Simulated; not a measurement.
Compare A (`C/C=C(/C)F`) with its isomer B (`FCC1CC1`).

Calculated with an electronic-structure code (gas phase, PBE0-D4/def2-TZVP geometries, no zero-point term in ΔE). CCSD(T)/CBS is the MP2 limit (def2-TZVPP, def2-QZVPP) plus CCSD(T) − MP2 in def2-TZVPP, frozen cores. Functionals use def2-TZVPP. B3LYP here is the variant with VWN-RPA as its local correlation; programs differ in this. One conformer a species, not always the lowest.

**Question.** Which isomer does CCSD(T)/CBS put lower? Give the gap. (Estimate.)

**Answer.** The program gave: A, by 12.3 kcal/mol.

**Question.** Give E(B) − E(A) in kcal/mol with PBE0-D4, CCSD(T)/def2-SVP, B3LYP, MP2/def2-TZVPP, CCSD(T)/def2-TZVPP, PBE-D4, BLYP-D4. (Estimate.)

**Answer.** The program gave: PBE0-D4 10.5, CCSD(T)/def2-SVP 12.6, B3LYP 15.0, MP2/def2-TZVPP 9.9, CCSD(T)/def2-TZVPP 12.1, PBE-D4 12.5, BLYP-D4 16.9. None reverses the order clearly.

**Question.** Does the order hold for the free energy at 298.15 K (harmonic terms from PBE0-D4)? (Best estimate.)

**Answer.** The calculation gave: Yes: G(B) − G(A) = +14.3 kcal/mol, for one conformer each.

Largest T1 diagnostic: 0.011.

From PBE to PBE0 (25 % exact exchange), in def2-TZVPP and without D4, E(B) − E(A) moves by −2.0 kcal/mol. In def2-TZVPP, CCSD(T) changes the Hartree–Fock value by −1.4 kcal/mol (the triples alone add +0.5 kcal/mol) and MP2 changes it by −3.6 kcal/mol.

Wall-clock times of runs on species here (12 atoms): BLYP-D4/def2-TZVPP single point (2 runs), 1 to 1.9 s each; PBE0-D4/def2-TZVPP single point (2 runs), 1.2 to 2.6 s each; MP2/def2-QZVPP single point (2 runs), 12 to 23 s each; CCSD(T)/def2-TZVPP single point (2 runs), 39 s to 2.9 min each. They ran on 4 threads of Arm Neoverse V1 or Intel Xeon 6975P-C (where recorded). Some hosts were shared with other jobs. The program was a development build.
